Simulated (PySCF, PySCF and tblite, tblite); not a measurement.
# C4H9N: a scan of pyramidal angle, part 3 of 4

PySCF and tblite. Atoms count from 0.

## (16) Couplings, coordinate held at -42.9: B3LYP/pcJ-1+6-31G*

What the job is given:

```
{"job": {"kind": "j", "xc": "B3LYP", "basis": {"default": "6-31G*", "H": "pcJ-1", "N": "pcJ-1"}, "nuclei": ["H", "N"], "every": 1, "pop": false}, "charge": 0, "multiplicity": 1}
C     -1.717596    -0.117932     0.052110
N     -0.421193     0.018742     0.685485
C      0.391261     1.074307     0.030027
C      1.555638     0.102483    -0.142152
C      0.540117    -0.991663     0.176433
H     -2.205104    -1.016972     0.431262
H     -1.652073    -0.186384    -1.043385
H     -2.331791     0.744853     0.313294
H      0.559518     1.939431     0.673704
H     -0.029783     1.412149    -0.921969
H      2.323255     0.211827     0.618871
H      2.015529     0.066358    -1.126437
H      0.824381    -1.724243     0.933812
H      0.181611    -1.516835    -0.714132
```

The log of the run:

```text
coarse grid: 10992 points
cycle   1  E = -212.5470201564  dE =  4.865e-01  |g| = 3.704e-01  |ddm| = 2.937e+00
cycle   2  E = -212.5353898265  dE =  1.163e-02  |g| = 4.360e-01  |ddm| = 8.653e-01
cycle   3  E = -212.5846912818  dE = -4.930e-02  |g| = 6.831e-02  |ddm| = 4.779e-01
cycle   4  E = -212.5854130592  dE = -7.218e-04  |g| = 2.953e-02  |ddm| = 5.973e-02
cycle   5  E = -212.5855795126  dE = -1.665e-04  |g| = 6.491e-03  |ddm| = 2.331e-02
cycle   6  E = -212.5855875499  dE = -8.037e-06  |g| = 1.448e-03  |ddm| = 6.661e-03
final grid: 104176 points
cycle   7  E = -212.5614194826  dE = -4.063e-05  |g| = 7.611e-03  |ddm| = 2.327e-02
cycle   8  E = -212.5614112739  dE =  8.209e-06  |g| = 9.568e-03  |ddm| = 1.450e-02
cycle   9  E = -212.5614341339  dE = -2.286e-05  |g| = 5.134e-04  |ddm| = 8.210e-03
cycle  10  E = -212.5614341736  dE = -3.971e-08  |g| = 2.872e-04  |ddm| = 6.341e-04
cycle  11  E = -212.5614341916  dE = -1.799e-08  |g| = 6.348e-05  |ddm| = 2.620e-04
cycle  12  E = -212.5614341923  dE = -6.999e-10  |g| = 2.280e-05  |ddm| = 5.800e-05
converged SCF energy = -212.5614341923

Indirect spin-spin couplings (Hz)
  i      j    bonds     total        FC       PSO       DSO        SD
  1 N    5 H    2     -2.230    -2.172    -0.082     0.037    -0.012
  1 N    6 H    2      0.012     0.140    -0.216     0.085     0.003
  1 N    7 H    2     -2.261    -2.204    -0.081     0.037    -0.012
  1 N    8 H    2     -5.159    -5.025    -0.175     0.044    -0.003
  1 N    9 H    2      0.039     0.433    -0.421     0.076    -0.049
  1 N   10 H    3      0.013    -0.001    -0.108     0.087     0.035
  1 N   11 H    3     -3.857    -3.996    -0.108     0.205     0.043
  1 N   12 H    2     -5.172    -5.038    -0.176     0.044    -0.002
  1 N   13 H    2      0.044     0.437    -0.420     0.076    -0.050
  5 H    6 H    2    -10.743   -10.107     1.774    -2.410         -
  5 H    7 H    2    -14.802   -14.123     1.884    -2.564         -
  5 H    8 H    4     -0.775    -0.330     1.477    -1.922         -
  5 H    9 H    4     -0.518    -0.032     1.284    -1.770         -
  5 H   10 H    5     -0.270     0.079     1.171    -1.521         -
  5 H   11 H    5     -0.479    -0.119     1.043    -1.403         -
  5 H   12 H    4     -0.197    -0.112     0.162    -0.248         -
  6 H    7 H    2    -10.765   -10.129     1.772    -2.408         -
  6 H    8 H    4     -0.761    -0.321     1.142    -1.582         -
  6 H    9 H    4      0.181    -0.393    -1.405     1.980         -
  6 H   10 H    5      0.258     0.702     1.180    -1.624         -
  6 H   11 H    5     -0.321    -0.246     0.107    -0.182         -
  6 H   12 H    4     -0.760    -0.318     1.148    -1.589         -
  6 H   13 H    4      0.188    -0.378    -1.386     1.952         -
  7 H    8 H    4     -0.201    -0.117     0.159    -0.243         -
  7 H   10 H    5     -0.267     0.082     1.170    -1.520         -
  7 H   11 H    5     -0.480    -0.119     1.045    -1.406         -
  7 H   12 H    4     -0.774    -0.331     1.475    -1.918         -
  7 H   13 H    4     -0.531    -0.044     1.286    -1.773         -
  8 H    9 H    2     -9.023    -8.488     1.691    -2.227         -
  8 H   10 H    3     10.103    10.101     0.061    -0.060         -
  8 H   11 H    3      2.578     3.267     1.371    -2.060         -
  8 H   12 H    4      0.763     1.277     1.314    -1.827         -
  8 H   13 H    4     -1.519    -0.758     1.737    -2.498         -
  9 H   10 H    3      9.038     9.907     1.720    -2.589         -
  9 H   11 H    3     10.109    10.061    -0.009     0.056         -
  9 H   12 H    4     -1.520    -0.760     1.737    -2.498         -
  9 H   13 H    4     -0.885    -0.760     0.130    -0.255         -
 10 H   11 H    2    -11.581   -11.067     2.058    -2.573         -
 10 H   12 H    3     10.109    10.106     0.060    -0.057         -
 10 H   13 H    3      9.022     9.891     1.720    -2.589         -
 11 H   12 H    3      2.586     3.276     1.371    -2.061         -
 11 H   13 H    3     10.098    10.051    -0.007     0.054         -
 12 H   13 H    2     -9.020    -8.483     1.693    -2.230         -
```

It took 12 s on 1 thread of AMD EPYC 7R43, shared host; peak memory 0.76 GiB.

Key values: HOMO -6.12 eV, LUMO 1.43 eV; dipole 1.18 D.

## (17) Couplings, coordinate held at 26.4: B3LYP/pcJ-1+6-31G*

What the job is given:

```
{"job": {"kind": "j", "xc": "B3LYP", "basis": {"default": "6-31G*", "H": "pcJ-1", "N": "pcJ-1"}, "nuclei": ["H", "N"], "every": 1, "pop": false}, "charge": 0, "multiplicity": 1}
C     -1.822968    -0.126502     0.067256
N     -0.451358    -0.057900    -0.349066
C      0.421457     1.081533    -0.153396
C      1.609066     0.111509    -0.069125
C      0.573484    -1.020453    -0.000283
H     -1.983416    -0.976696     0.736987
H     -2.482891    -0.241895    -0.798400
H     -2.112158     0.784323     0.599763
H      0.243067     1.641643     0.776918
H      0.417383     1.782600    -0.992769
H      2.250081     0.221546     0.801136
H      2.214715     0.089472    -0.970022
H      0.467351    -1.459641     1.003088
H      0.678664    -1.828858    -0.729383
```

The log of the run:

```text
coarse grid: 10992 points
cycle   1  E = -212.5429533798  dE =  5.269e-01  |g| = 3.796e-01  |ddm| = 2.990e+00
cycle   2  E = -212.5228241485  dE =  2.013e-02  |g| = 4.858e-01  |ddm| = 9.499e-01
cycle   3  E = -212.5822375561  dE = -5.941e-02  |g| = 6.654e-02  |ddm| = 5.508e-01
cycle   4  E = -212.5829312007  dE = -6.936e-04  |g| = 2.841e-02  |ddm| = 5.871e-02
cycle   5  E = -212.5830887548  dE = -1.576e-04  |g| = 5.026e-03  |ddm| = 2.126e-02
cycle   6  E = -212.5830933992  dE = -4.644e-06  |g| = 1.340e-03  |ddm| = 5.493e-03
final grid: 104176 points
cycle   7  E = -212.5590559484  dE = -3.443e-05  |g| = 7.235e-03  |ddm| = 2.061e-02
cycle   8  E = -212.5590492689  dE =  6.679e-06  |g| = 8.811e-03  |ddm| = 1.471e-02
cycle   9  E = -212.5590694921  dE = -2.022e-05  |g| = 5.705e-04  |ddm| = 8.536e-03
cycle  10  E = -212.5590695453  dE = -5.318e-08  |g| = 2.668e-04  |ddm| = 6.070e-04
cycle  11  E = -212.5590695590  dE = -1.362e-08  |g| = 5.320e-05  |ddm| = 1.981e-04
cycle  12  E = -212.5590695595  dE = -5.109e-10  |g| = 1.757e-05  |ddm| = 5.655e-05
converged SCF energy = -212.5590695595

Indirect spin-spin couplings (Hz)
  i      j    bonds     total        FC       PSO       DSO        SD
  1 N    5 H    2      1.006     1.220    -0.224     0.047    -0.037
  1 N    6 H    2     -4.724    -4.766    -0.026     0.033     0.035
  1 N    7 H    2      1.011     1.225    -0.224     0.047    -0.037
  1 N    8 H    2      0.526     0.821    -0.330     0.071    -0.035
  1 N    9 H    2     -3.977    -3.884    -0.163     0.046     0.024
  1 N   10 H    3     -4.891    -4.956    -0.155     0.189     0.031
  1 N   11 H    3     -0.392    -0.377    -0.149     0.101     0.033
  1 N   12 H    2      0.527     0.822    -0.330     0.071    -0.035
  1 N   13 H    2     -3.976    -3.883    -0.163     0.046     0.023
  5 H    6 H    2    -12.240   -11.587     1.896    -2.549         -
  5 H    7 H    2    -15.621   -14.981     1.802    -2.443         -
  5 H    8 H    4      0.224     0.447     0.643    -0.866         -
  5 H    9 H    4     -0.528    -0.056     1.524    -1.996         -
  5 H   10 H    5     -0.389    -0.133     0.717    -0.973         -
  5 H   11 H    5     -0.278     0.093     1.167    -1.539         -
  5 H   12 H    4      0.332    -0.066    -1.030     1.428         -
  5 H   13 H    4     -0.268    -0.146     0.306    -0.427         -
  6 H    7 H    2    -12.334   -11.681     1.895    -2.547         -
  6 H   10 H    5     -0.758    -0.365     1.223    -1.616         -
  6 H   11 H    5      0.529     0.790     0.939    -1.199         -
  7 H    8 H    4      0.318    -0.079    -1.027     1.423         -
  7 H    9 H    4     -0.275    -0.156     0.297    -0.416         -
  7 H   10 H    5     -0.390    -0.133     0.721    -0.978         -
  7 H   11 H    5     -0.282     0.089     1.167    -1.538         -
  7 H   12 H    4      0.206     0.432     0.654    -0.880         -
  7 H   13 H    4     -0.538    -0.066     1.526    -1.997         -
  8 H    9 H    2     -5.911    -5.395     1.705    -2.221         -
  8 H   10 H    3      9.681     9.635    -0.006     0.052         -
  8 H   11 H    3      6.541     7.374     1.669    -2.503         -
  8 H   12 H    4     -1.114    -0.895     0.356    -0.575         -
  8 H   13 H    4     -0.508     0.229     1.755    -2.492         -
  9 H   10 H    3      2.823     3.538     1.419    -2.134         -
  9 H   11 H    3      8.970     8.955     0.033    -0.019         -
  9 H   12 H    4     -0.510     0.227     1.756    -2.493         -
  9 H   13 H    4     -1.064    -0.592     1.206    -1.679         -
 10 H   11 H    2    -11.631   -11.108     2.056    -2.579         -
 10 H   12 H    3      9.684     9.637    -0.006     0.052         -
 10 H   13 H    3      2.822     3.538     1.419    -2.134         -
 11 H   12 H    3      6.541     7.375     1.669    -2.503         -
 11 H   13 H    3      8.965     8.950     0.033    -0.019         -
 12 H   13 H    2     -5.907    -5.391     1.705    -2.222         -
```

Run time: 12 s. Hardware: 1 thread of AMD EPYC 7R43, shared host; peak memory 0.76 GiB.

In short: HOMO -5.31 eV, LUMO 1.45 eV; dipole 0.69 D.

## (18) Couplings, coordinate held at -26.8: B3LYP/pcJ-1+6-31G*

What the job is given:

```
{"job": {"kind": "j", "xc": "B3LYP", "basis": {"default": "6-31G*", "H": "pcJ-1", "N": "pcJ-1"}, "nuclei": ["H", "N"], "every": 1, "pop": false}, "charge": 0, "multiplicity": 1}
C     -1.814497    -0.120922     0.101616
N     -0.419390    -0.001341     0.379752
C      0.423845     1.089051    -0.067292
C      1.608168     0.109780    -0.081587
C      0.572885    -1.014147     0.081203
H     -2.198489    -1.002875     0.613428
H     -2.045696    -0.214174    -0.975416
H     -2.324868     0.760617     0.488315
H      0.472471     1.919481     0.641749
H      0.174897     1.482618    -1.064500
H      2.265164     0.216917     0.776813
H      2.196794     0.086963    -0.994914
H      0.730850    -1.722175     0.898717
H      0.391093    -1.574047    -0.848694
```

The log of the run:

```text
coarse grid: 10992 points
cycle   1  E = -212.5471823119  dE =  5.288e-01  |g| = 3.781e-01  |ddm| = 2.985e+00
cycle   2  E = -212.5275933546  dE =  1.959e-02  |g| = 4.819e-01  |ddm| = 9.460e-01
cycle   3  E = -212.5861474910  dE = -5.855e-02  |g| = 6.758e-02  |ddm| = 5.477e-01
cycle   4  E = -212.5868659066  dE = -7.184e-04  |g| = 2.839e-02  |ddm| = 5.948e-02
cycle   5  E = -212.5870228763  dE = -1.570e-04  |g| = 5.091e-03  |ddm| = 2.110e-02
cycle   6  E = -212.5870276237  dE = -4.747e-06  |g| = 1.353e-03  |ddm| = 5.509e-03
final grid: 104176 points
cycle   7  E = -212.5628303491  dE = -3.579e-05  |g| = 7.074e-03  |ddm| = 2.537e-02
cycle   8  E = -212.5628240505  dE =  6.299e-06  |g| = 8.598e-03  |ddm| = 1.414e-02
cycle   9  E = -212.5628432276  dE = -1.918e-05  |g| = 5.253e-04  |ddm| = 8.210e-03
cycle  10  E = -212.5628432723  dE = -4.469e-08  |g| = 2.578e-04  |ddm| = 5.911e-04
cycle  11  E = -212.5628432855  dE = -1.312e-08  |g| = 5.056e-05  |ddm| = 1.921e-04
cycle  12  E = -212.5628432859  dE = -4.463e-10  |g| = 1.741e-05  |ddm| = 5.334e-05
converged SCF energy = -212.5628432859

Indirect spin-spin couplings (Hz)
  i      j    bonds     total        FC       PSO       DSO        SD
  1 N    5 H    2     -0.970    -0.902    -0.088     0.024    -0.005
  1 N    6 H    2      0.491     0.592    -0.177     0.071     0.005
  1 N    7 H    2     -0.962    -0.894    -0.087     0.024    -0.006
  1 N    8 H    2     -3.848    -3.751    -0.161     0.045     0.019
  1 N    9 H    2      0.475     0.778    -0.341     0.070    -0.032
  1 N   10 H    3     -0.299    -0.283    -0.140     0.093     0.031
  1 N   11 H    3     -5.215    -5.279    -0.159     0.192     0.031
  1 N   12 H    2     -3.846    -3.749    -0.161     0.045     0.019
  1 N   13 H    2      0.470     0.773    -0.341     0.070    -0.032
  5 H    6 H    2    -10.934   -10.298     1.844    -2.480         -
  5 H    7 H    2    -15.385   -14.673     1.916    -2.629         -
  5 H    8 H    4     -0.887    -0.512     1.306    -1.680         -
  5 H    9 H    4     -1.191    -0.737     1.366    -1.820         -
  5 H   11 H    5     -0.612    -0.256     1.119    -1.476         -
  5 H   12 H    4      0.197     0.162    -0.142     0.178         -
  5 H   13 H    4      0.243     0.287     0.116    -0.160         -
  6 H    7 H    2    -10.907   -10.270     1.845    -2.482         -
  6 H    8 H    4      0.429     0.805     1.101    -1.477         -
  6 H    9 H    4      1.395     1.188    -0.563     0.770         -
  6 H   10 H    5      0.206     0.613     1.204    -1.611         -
  6 H   11 H    5     -0.335    -0.134     0.503    -0.704         -
  6 H   12 H    4      0.427     0.802     1.100    -1.476         -
  6 H   13 H    4      1.392     1.183    -0.566     0.775         -
  7 H    8 H    4      0.197     0.162    -0.140     0.175         -
  7 H    9 H    4      0.240     0.284     0.117    -0.161         -
  7 H   11 H    5     -0.613    -0.256     1.119    -1.476         -
  7 H   12 H    4     -0.886    -0.511     1.306    -1.681         -
  7 H   13 H    4     -1.190    -0.736     1.366    -1.820         -
  8 H    9 H    2     -6.090    -5.563     1.718    -2.245         -
  8 H   10 H    3      9.069     9.061     0.045    -0.037         -
  8 H   11 H    3      2.488     3.196     1.402    -2.109         -
  8 H   12 H    4     -0.758    -0.275     1.253    -1.736         -
  8 H   13 H    4     -0.691     0.042     1.751    -2.485         -
  9 H   10 H    3      6.902     7.741     1.689    -2.527         -
  9 H   11 H    3      9.372     9.325    -0.004     0.051         -
  9 H   12 H    4     -0.690     0.043     1.751    -2.485         -
  9 H   13 H    4     -1.004    -0.814     0.281    -0.471         -
 10 H   11 H    2    -11.498   -10.969     2.051    -2.580         -
 10 H   12 H    3      9.071     9.062     0.044    -0.036         -
 10 H   13 H    3      6.908     7.747     1.689    -2.528         -
 11 H   12 H    3      2.485     3.192     1.402    -2.109         -
 11 H   13 H    3      9.376     9.329    -0.004     0.051         -
 12 H   13 H    2     -6.075    -5.549     1.718    -2.245         -
```

Wall time 12 s (1 thread of AMD EPYC 7R43, shared host); peak memory 0.76 GiB.

In short: HOMO -5.39 eV, LUMO 1.44 eV; dipole 0.52 D.

## (19) Couplings, coordinate held at 35.6: B3LYP/pcJ-1+6-31G*

What the job is given:

```
{"job": {"kind": "j", "xc": "B3LYP", "basis": {"default": "6-31G*", "H": "pcJ-1", "N": "pcJ-1"}, "nuclei": ["H", "N"], "every": 1, "pop": false}, "charge": 0, "multiplicity": 1}
C     -1.784858    -0.123616     0.065161
N     -0.454163    -0.068583    -0.500841
C      0.409116     1.066887    -0.167947
C      1.599622     0.109958    -0.059401
C      0.558156    -1.011959    -0.020603
H     -1.888372    -0.969705     0.749832
H     -2.521812    -0.238947    -0.733587
H     -2.017332     0.792404     0.614634
H      0.159311     1.550345     0.785938
H      0.446081     1.825001    -0.953146
H      2.232136     0.217299     0.817437
H      2.211828     0.090426    -0.956111
H      0.369496    -1.387394     0.994143
H      0.710176    -1.859623    -0.692131
```

The log of the run:

```text
coarse grid: 10992 points
cycle   1  E = -212.5438114429  dE =  5.041e-01  |g| = 3.772e-01  |ddm| = 2.958e+00
cycle   2  E = -212.5278692216  dE =  1.594e-02  |g| = 4.634e-01  |ddm| = 9.169e-01
cycle   3  E = -212.5827286855  dE = -5.486e-02  |g| = 6.889e-02  |ddm| = 5.201e-01
cycle   4  E = -212.5834692562  dE = -7.406e-04  |g| = 2.911e-02  |ddm| = 5.962e-02
cycle   5  E = -212.5836326296  dE = -1.634e-04  |g| = 5.726e-03  |ddm| = 2.246e-02
cycle   6  E = -212.5836387725  dE = -6.143e-06  |g| = 1.394e-03  |ddm| = 6.149e-03
final grid: 104176 points
cycle   7  E = -212.5600194257  dE = -3.611e-05  |g| = 7.472e-03  |ddm| = 2.105e-02
cycle   8  E = -212.5600120698  dE =  7.356e-06  |g| = 9.183e-03  |ddm| = 1.493e-02
cycle   9  E = -212.5600338603  dE = -2.179e-05  |g| = 4.759e-04  |ddm| = 8.591e-03
cycle  10  E = -212.5600338976  dE = -3.728e-08  |g| = 2.349e-04  |ddm| = 5.338e-04
cycle  11  E = -212.5600339094  dE = -1.182e-08  |g| = 4.564e-05  |ddm| = 1.837e-04
cycle  12  E = -212.5600339097  dE = -3.318e-10  |g| = 1.801e-05  |ddm| = 4.862e-05
converged SCF energy = -212.5600339097

Indirect spin-spin couplings (Hz)
  i      j    bonds     total        FC       PSO       DSO        SD
  1 N    5 H    2      0.688     0.918    -0.248     0.058    -0.039
  1 N    6 H    2     -5.561    -5.609    -0.008     0.031     0.025
  1 N    7 H    2      0.688     0.918    -0.248     0.057    -0.039
  1 N    8 H    2      0.271     0.601    -0.356     0.074    -0.048
  1 N    9 H    2     -5.001    -4.914    -0.147     0.046     0.015
  1 N   10 H    3     -5.274    -5.373    -0.138     0.203     0.033
  1 N   11 H    3     -0.117    -0.100    -0.129     0.081     0.032
  1 N   12 H    2      0.270     0.601    -0.356     0.074    -0.048
  1 N   13 H    2     -4.990    -4.904    -0.147     0.046     0.015
  5 H    6 H    2    -13.007   -12.353     1.875    -2.529         -
  5 H    7 H    2    -15.031   -14.392     1.776    -2.414         -
  5 H    9 H    4     -0.692    -0.195     1.530    -2.028         -
  5 H   10 H    5     -0.429    -0.183     0.665    -0.911         -
  5 H   11 H    5     -0.245     0.138     1.182    -1.565         -
  5 H   13 H    4     -0.528    -0.400     0.299    -0.427         -
  6 H    7 H    2    -13.060   -12.405     1.876    -2.531         -
  6 H    8 H    4     -0.744    -0.346     1.106    -1.504         -
  6 H    9 H    4     -0.600    -0.379     0.687    -0.908         -
  6 H   10 H    5     -0.715    -0.317     1.229    -1.626         -
  6 H   11 H    5      0.461     0.735     1.032    -1.306         -
  6 H   12 H    4     -0.732    -0.337     1.099    -1.494         -
  6 H   13 H    4     -0.592    -0.373     0.678    -0.896         -
  7 H    9 H    4     -0.527    -0.403     0.289    -0.413         -
  7 H   10 H    5     -0.430    -0.182     0.670    -0.918         -
  7 H   11 H    5     -0.252     0.131     1.182    -1.564         -
  7 H   13 H    4     -0.700    -0.203     1.533    -2.030         -
  8 H    9 H    2     -7.112    -6.581     1.701    -2.232         -
  8 H   10 H    3      9.484     9.446     0.015     0.023         -
  8 H   11 H    3      8.048     8.916     1.726    -2.594         -
  8 H   12 H    4     -0.968    -0.851     0.108    -0.226         -
  8 H   13 H    4     -1.298    -0.550     1.733    -2.481         -
  9 H   10 H    3      2.221     2.910     1.363    -2.052         -
  9 H   11 H    3      9.052     9.054     0.061    -0.064         -
  9 H   12 H    4     -1.295    -0.547     1.733    -2.481         -
 10 H   11 H    2    -11.432   -10.906     2.061    -2.587         -
 10 H   12 H    3      9.483     9.445     0.015     0.023         -
 10 H   13 H    3      2.220     2.909     1.363    -2.052         -
 11 H   12 H    3      8.055     8.923     1.726    -2.594         -
 11 H   13 H    3      9.050     9.052     0.062    -0.064         -
 12 H   13 H    2     -7.113    -6.582     1.701    -2.232         -
```

Run time: 12 s. Hardware: 1 thread of AMD EPYC 7R43, shared host; peak memory 0.76 GiB.

Key values: HOMO -5.68 eV, LUMO 1.48 eV; dipole 0.97 D.

[end of part 3 of 4]
